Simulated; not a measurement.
Structure relaxation of GaW3

These are results of an electronic-structure code, DFT PBE, scalar-relativistic, plane waves, PAW, not measurements. Cutoff 420 eV, Γ-centred k mesh, Gaussian smearing, no spin polarisation in the final step.

The start puts GaW3 on the TiAl3 (D0_22) structure type (I4/mmm, No. 139), with Ga in place of Ti, W in place of Al, at a guessed volume.

```xyz
4
Lattice="-1.9465 1.9465 4.3480 1.9465 -1.9465 4.3480 1.9465 1.9465 -4.3480" Properties=species:S:1:pos:R:3 pbc="T T T"
Ga    0.0000    0.0000    0.0000
W     0.0000    0.0000    4.3480
W     1.9465    0.0000    2.1740
W     0.0000    1.9465    2.1740
```

Steps on the 6×6×6 mesh (4 atoms). 8 of 9 steps are shown, and the free energy counts from the last. Trial steps that were taken back and renewals of the plane-wave basis can be among the rows.

| step | ΔF (meV/atom) | V (Å³/atom) | P (GPa) |
| --- | --- | --- | --- |
| 1 | 26.0 | 16.47 | -9.18 |
| 2 | 53.9 | 14.86 | 17.84 |
| 3 | 4.4 | 15.87 | -0.75 |
| 4 | 3.4 | 15.80 | 0.48 |
| 5 | 1.9 | 15.79 | 0.68 |
| 6 | 0.6 | 15.74 | 1.62 |
| 7 | 0.0 | 15.85 | 0.05 |
| 9 | 0.0 | 15.85 | -0.02 |

A final relaxation ran on a 16×16×16 mesh. The relaxed crystal, I4/mmm (No. 139):

```
Ga W
1.0
    -1.96749    1.96749    4.09389
     1.96749   -1.96749    4.09389
     1.96749    1.96749   -4.09389
Ga W
1 3
Cartesian
  0.0000 0.0000 0.0000
  0.0000 0.0000 4.0939
  1.9675 0.0000 2.0469
  0.0000 1.9675 2.0469
```

```
Volume per atom          : 15.85 Å³
Density                  : 16.27 g/cm³
Energy over the elements : 0.30 eV/atom
Gap on the 16×16×16 mesh : 0 eV (a metal)
```

Formation energies are uncorrected and refer to the elements' standard structures at the same level.

The final run used a 16×16×16 mesh on its 4-atom cell and 0.10 eV smearing. For metals, differences of a few meV/atom aren't resolved. Spin–orbit coupling is left out.

A structure relaxed within its symmetry needn't be a true minimum.

Cost: 3 runs of about 3.8 core-minutes in all, on Arm Neoverse V2 (shared hosts).